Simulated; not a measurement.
Consider the isomerisation: `C#CS(C)=O` → `C=CSC=O`.

Gas-phase electronic energies from the program, PBE0-D4/def2-TZVP geometries. CBS: MP2 limit from def2 TZ/QZ plus the TZ coupled-cluster correction, frozen cores. Functionals use def2-TZVPP. B3LYP here is the variant with VWN-RPA as its local correlation; programs differ in this. One conformer a species, not always the lowest.

Is it downhill or uphill in electronic energy at CCSD(T)/CBS, and by how much? (An estimate is asked.)

Computed: Downhill: ΔE = -2.17 eV.

What do these levels give: B3LYP-D4, r2SCAN0-D4, CAM-B3LYP-D4, ωB97X-V, revPBE, MP2/def2-TZVPP? (Estimate.)

The calculation gave: B3LYP-D4 -2.36, r2SCAN0-D4 -2.35, CAM-B3LYP-D4 -2.34, ωB97X-V -2.34, revPBE -2.36, MP2/def2-TZVPP -2.14 eV.

What do rigid-rotor, harmonic-oscillator terms from PBE0-D4/def2-TZVP frequencies (298.15 K, 1 bar) make of the CCSD(T)/CBS value? (An estimate is asked.)

Computed: ΔZPE = +0.05 eV, ΔH = -2.14 eV, ΔS = -2 J/(mol·K), ΔG = -2.13 eV.

Largest T1 diagnostic among the species: 0.016.

Leaving LDA and LC-ωPBE aside and taking each functional with its dispersion term where it has one, the values, not all of them listed here, spread over 0.11 eV, from BHLYP-D4 to B2PLYP. In def2-TZVPP, CCSD(T) changes the Hartree–Fock value by +0.15 eV (the triples alone add +0.01 eV) and MP2 changes it by +0.32 eV. From BLYP to BHLYP (50 % exact exchange), in def2-TZVPP and without D4, ΔE moves by −0.04 eV.

Wall-clock times of runs on species here (9 atoms): BHLYP-D4/def2-TZVPP single point (2 runs), 2.9 to 4.7 s each; CAM-B3LYP-D4/def2-TZVPP single point (2 runs), 3.6 to 5.5 s each; wB97X-V/def2-TZVPP single point (2 runs), 7 to 12 s each; PBE0-D4/def2-TZVP vibrational analysis (2 runs), 2.1 to 3.2 min each. They ran on 2 threads of Arm Neoverse V1 (where recorded). Some hosts were shared, so the times are rough. The program was a development build.
